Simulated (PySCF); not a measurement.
**Proton affinity (−ΔH): calculation against experiment**

Energies: ωB97X-D3(BJ)/def2-TZVP (PySCF, density fitting, integration grid level 2) on PBE0-D3(BJ)/def2-SVP structures. ωB97X-D3(BJ) is ωB97X-V with D3(BJ) in place of VV10. Zero-point and thermal terms (298.15 K, 1 bar) come from unscaled PBE0-D3(BJ)/def2-SVP harmonic frequencies, with soft modes damped to free rotors in the entropy.

| molecule | computed / kJ/mol | measured / kJ/mol | difference |
| --- | --- | --- | --- |
| sulfur trioxide, `O=S(=O)=O` (O3S) | 598 | 588 | 10 |
| `CCl` (CH3Cl) | 655 | 647 | 8 |
| `CCCS` (C3H8S) | 812 | 795 | 17 |
| 2-methyl-2-butene, `CC=C(C)C` (C5H10) | 840 | 809 | 31 |
| ethylene glycol, `OCCO` (C2H6O2) | 811 | 816 | -5 |
| 2-methoxypropane, `COC(C)C` (C4H10O) | 835 | 826 | 8 |
| dimethyl sulfide, `CSC` (C2H6S) | 845 | 831 | 14 |
| thiazole, `c1cscn1` (C3H3NS) | 916 | 904 | 12 |
| butylamine, `CCCCN` (C4H11N) | 934 | 922 | 12 |
| 2-methylthiazole, `Cc1nccs1` (C4H5NS) | 939 | 931 | 9 |

Measured values: NIST Chemistry WebBook, evaluated or the median of agreeing entries. Evaluated proton affinities, basicities and acidities carry uncertainties of about 8 kJ/mol, some more. Mean signed difference 11.7 kJ/mol, mean absolute 12.7 kJ/mol, over these rows.

2-methyl-2-butene: the gap is larger than usual, and may come from another state, site, conformer or species, from the functional or basis, or from an outlying measurement.

Notes. methyl chloride: the best site listed is a halogen, a weak base; protonation of a C–C, C–H or other σ bond isn't listed and may be favoured.

Question: What do calculation and experiment give for methoxyethane, `CCOC` (C3H8O)?

Answer: Computed 819 kJ/mol, measured 809 kJ/mol.

Differences come from unrounded values, so a last digit can differ from that of the printed terms.

Cost: 11 timed runs behind this (inputs of 4 to 16 atoms) needed 41 s to 28 min of wall time each (median 4.6 min), on one thread of various Arm Neoverse and Intel Xeon processors. The hosts were shared, so the times are rough.
